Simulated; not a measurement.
Input file for the program: R-wB97M-V/def2-TZVPP on C2H6S (SMILES CCS), a point of a torsion scan.

Input:
```yaml
crystal:
  periodic: [false, false, false]
  atoms:
    - {symbol: C, position_ang: [-0.82481776, 0.46495603, 0.10932137]}
    - {symbol: C, position_ang: [0.12208407, -0.70205996, -0.08975199]}
    - {symbol: S, position_ang: [1.78521965, -0.29392688, 0.59252041]}
    - {symbol: H, position_ang: [-1.80156329, 0.22514866, -0.30634681]}
    - {symbol: H, position_ang: [-0.44202886, 1.35328271, -0.38809956]}
    - {symbol: H, position_ang: [-0.93743484, 0.68547951, 1.16840313]}
    - {symbol: H, position_ang: [-0.23381270, -1.58826703, 0.43078780]}
    - {symbol: H, position_ang: [0.25267034, -0.92743168, -1.14844179]}
    - {symbol: H, position_ang: [2.03568567, -1.48638495, 1.12451875]}
basis:
  gaussian:
    orbitals: def2-TZVPP
hamiltonian:
  xc: {name: wB97M-V}
scf: {lower_state_search: off}
```

Output:

```
WARN dft: RAYON_NUM_THREADS=1 ignored (pool sized by the plan → 1); use --threads N
Functional definition: wB97M-V
these checks for a lower state are left out or cut short: stability, starts, cluster_reference, orbital_swaps, neighbouring_geometries, increment
integrals: 0.12 GiB planned
1005 factors; their error is unknown
integrals: 0.15 GiB planned
248 factors; integrals over basis functions are off by at most 1.1e-5 eV
mean field: 1.02 GiB planned
mean field evaluation 1: about -13003.3825 eV, gradient 3.7e1 eV
mean field evaluation 2: about -13004.5985 eV, gradient 2.8e1 eV
mean field evaluation 4: about -13006.4455 eV, gradient 1.1e0 eV
mean field evaluation 8: about -13006.4430 eV, gradient 4.8e-1 eV
mean field evaluation 16: about -13006.4433 eV, gradient 3.1e-5 eV
mean field -13006.44326490 eV, -477.9779739010 hartree, gradient 7.4e-6 eV, S^2 0.000000; 0 other end points of the search recorded, 0 dependent functions left out
reference -13006.44330721 eV, -477.9779754559 hartree; 17, 17 occupied and 171, 171 virtual orbitals, 1005 factors
Total energy: -13006.44330721 eV, -477.9779754559 hartree
Checks for a lower state left out: stability, starts, cluster_reference, orbital_swaps, neighbouring_geometries, increment
```

The run converged.

Cost: very roughly 4 core-seconds.
